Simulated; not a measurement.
Job for the program: R-PBE/def2-TZVPPD on CH4O (SMILES CO) with ghost functions. Files ending in .json are basis or fitting sets from the Basis Set Exchange.

Input:
```yaml
crystal:
  periodic: [false, false, false]
  atoms:
    - {symbol: C, position_ang: [0.15893451, 0.10524703, 3.25804849]}
    - {symbol: O, position_ang: [0.24636960, -0.55572692, 4.51386049]}
    - {symbol: H, position_ang: [-0.85752978, 0.44583221, 3.03542343]}
    - {symbol: H, position_ang: [0.44894619, -0.61923599, 2.49881800]}
    - {symbol: H, position_ang: [0.83664859, 0.96250599, 3.18970067]}
    - {symbol: H, position_ang: [-0.00655798, 0.06337980, 5.20548917]}
basis:
  gaussian:
    orbitals: def2-TZVPPD.json
    ghost_atoms:
      - {symbol: S, position_ang: [0.08035804, 1.49548586, -0.19620550]}
      - {symbol: H, position_ang: [1.29801576, 0.93039521, -0.21268552]}
      - {symbol: H, position_ang: [-0.53190062, 0.32486186, -0.43573455]}
hamiltonian:
  xc: {name: PBE}
scf: {lower_state_search: off}
```

What total energy does the run end on?

-115.6343 hartree.
